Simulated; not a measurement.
Input (r2SCAN/def2-TZVPD):

Input:
```yaml
crystal:
  periodic: [false, false, false]
  atoms:
    - {symbol: Sn, position_ang: [0.00000000, 0.00000000, 0.00000000]}
basis:
  gaussian:
    orbitals: def2-TZVPD
hamiltonian:
  xc: {name: r2SCAN}
total_charge: 1
magnetization: {spin_polarized: true, initial_magnetization: 1}
scf: {lower_state_search: full}
```

Output:

```
Functional definition: r2SCAN
integrals: 0.01 GiB planned
384 factors; their error is unknown
mean field: 0.15 GiB planned
mean field evaluation 1: about -5824.6165 eV, gradient 8.0e0 eV
mean field evaluation 2: about -5824.7221 eV, gradient 7.2e0 eV
mean field evaluation 4: about -5824.8421 eV, gradient 4.1e-2 eV
mean field evaluation 8: about -5824.8372 eV, gradient 1.6e-3 eV
mean field evaluation 16: about -5824.7041 eV, gradient 4.3e0 eV
mean field evaluation 32: about -5824.6415 eV, gradient 5.5e0 eV
mean field evaluation 64: about -5824.8371 eV, gradient 1.4e-1 eV
mean field evaluation 96: about -5824.8372 eV, gradient 1.4e-3 eV
mean field -5824.83718814 eV, -214.0588184476 hartree, gradient 1.4e-5 eV, S^2 0.754404; 9 other end points of the search recorded, 0 dependent functions left out
reference -5824.83720308 eV, -214.0588189966 hartree; 11, 10 occupied and 45, 46 virtual orbitals, 384 factors
Total energy: -5824.83720308 eV, -214.0588189966 hartree
```
